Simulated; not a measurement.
Stretching the Si1–H2 bond in H3Si (SMILES [SiH3]) (multiplicity 2 held, fragments rigid). Energies count from the point at 1.483 Å.
Geometry at that point (charge 0, multiplicity 2):
```xyz
4

Si    -0.0004     0.0000     0.0803
H     -0.5743     1.2882    -0.3781
H      1.4056    -0.1454    -0.3678
H     -0.8258    -1.1433    -0.3782
```

```tsv
level	energy at R = 4.745 Å (kcal/mol)	cost
U-HF/cc-pV(T+d)Z	68.31	-
RO-PBE/cc-pV(T+d)Z	80.49	-
U-PBE/cc-pV(T+d)Z	80.15	×1
RO-r2SCAN/cc-pV(T+d)Z	86.04	-
U-r2SCAN/cc-pV(T+d)Z	83.54	×1
RO-B3LYP/cc-pV(T+d)Z	80.41	-
U-B3LYP/cc-pV(T+d)Z	80.46	×1
RO-wB97X-V/cc-pV(T+d)Z	80.41	-
U-wB97X-V/cc-pV(T+d)Z	80.68	×4
U-MP2/cc-pV(T+d)Z	82.22	-
U-SCS-MP2/cc-pV(T+d)Z	83.15	-
U-CCSD/cc-pV(T+d)Z	79.12	-
U-CCSD(T)/cc-pV(T+d)Z	78.92	×1
CASSCF(3,3)/cc-pV(T+d)Z	67.72	-
SC-NEVPT2 on CASSCF(3,3)/cc-pV(T+d)Z	76.13	-
FIC-NEVPT4(SD) on CASSCF(3,3)/cc-pV(T+d)Z	78.42	-
FIC-MRCISD on CASSCF(3,3)/cc-pV(T+d)Z	77.41	-
FIC-MRCISD+Q on CASSCF(3,3)/cc-pV(T+d)Z	78.27	-
```

The rows run from 67.72 (CASSCF(3,3)/cc-pV(T+d)Z) to 86.04 kcal/mol (RO-r2SCAN/cc-pV(T+d)Z). In cc-pV(T+d)Z the value moves U-HF 68.31, U-MP2 82.22, U-CCSD 79.12, U-CCSD(T) 78.92, a shift of 10.61 from U-HF to U-CCSD(T). The 4 U-functionals in cc-pV(T+d)Z without D3 or D4 span 3.39, from U-PBE to U-r2SCAN.

Restricted levels (R-, RO-) in cc, def2 and unpolarised 6-31G sets keep to the state of the molecule at rest. Unrestricted levels (U-) break spin symmetry where that is lower. Active spaces are followed from a long bond inwards. Levels need not reach the same state.

Frozen-core correlation.

Doubts at one or more of the structures used: a spin-contaminated determinant (U-HF/cc-pV(T+d)Z, U-PBE/cc-pV(T+d)Z, U-r2SCAN/cc-pV(T+d)Z, U-B3LYP/cc-pV(T+d)Z, U-MP2/cc-pV(T+d)Z, U-SCS-MP2/cc-pV(T+d)Z, U-CCSD/cc-pV(T+d)Z, U-CCSD(T)/cc-pV(T+d)Z); T1 above 0.05 (U-CCSD/cc-pV(T+d)Z, U-CCSD(T)/cc-pV(T+d)Z).

The values were computed with an electronic-structure code (Gaussian basis) for Hartree–Fock, density functionals and correlated methods. Each number belongs to the level named beside it.

Costs are rough ratios of core time to U-PBE/cc-pV(T+d)Z (about 4 s over the structures, on one shared machine); a dash marks a level with no comparable run of its own.

The program is a first-principles code.
